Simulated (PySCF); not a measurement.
C4H9, charge +2, doublet, geometry from GFN2-xTB of the parent state (a state made from the parent by changing its charge; the spin is typed, not shown lowest).

Input for PySCF:
```python
from pyscf import gto, scf

mol = gto.Mole()
mol.atom = '''
    C     0.63730514    1.87005301   -0.01394368
    C     0.72008503    0.40256805   -0.00712874
    C    -0.68096714   -0.25971025    0.00613129
    C    -0.57877676   -1.77827076    0.01306639
    H    -1.57081445   -2.22475477    0.02234213
    H     0.52181633    2.41306263    0.90408459
    H     0.50879020    2.40378407   -0.93567471
    H    -0.03936084   -2.12196574    0.89313671
    H    -0.05185183   -2.13086312   -0.87104236
    H     1.24572605    0.04709417   -0.89755459
    H     1.25830682    0.05605550    0.87930497
    H    -1.23549347    0.07042266   -0.87419063
    H    -1.22299644    0.07932434    0.89084235
'''
mol.basis = '3-21g'
mol.charge = 2
mol.spin = 1
mol.verbose = 3
mol.build()

mf = scf.UHF(mol)
mf.kernel()
```

Q: What does this run give for the number of basis functions, <S^2>, Mulliken (on the basis functions themselves) charges in atom order, nuclear repulsion energy, total energy?

A: 
```
Quantity                                                                                                                                                                                 Value
------------------------------------------------------------------  --------------------------------------------------------------------------------------------------------------------------
number of basis functions                                                                                                                                                                   54
<S^2>                                                                                                                                                                                    0.762
Mulliken (on the basis functions themselves) charges in atom order  C1 0.01, C2 -0.64, C3 -0.54, C4 -0.62, H5 0.42, H6 0.41, H7 0.41, H8 0.50, H9 0.50, H10 0.37, H11 0.37, H12 0.41, H13 0.41
nuclear repulsion energy                                                                                                                                                           123.6948 Eh
total energy                                                                                                                                                                      -154.8998 Eh
```

These values belong to the state on which the SCF converged, which isn't shown to be the lowest.
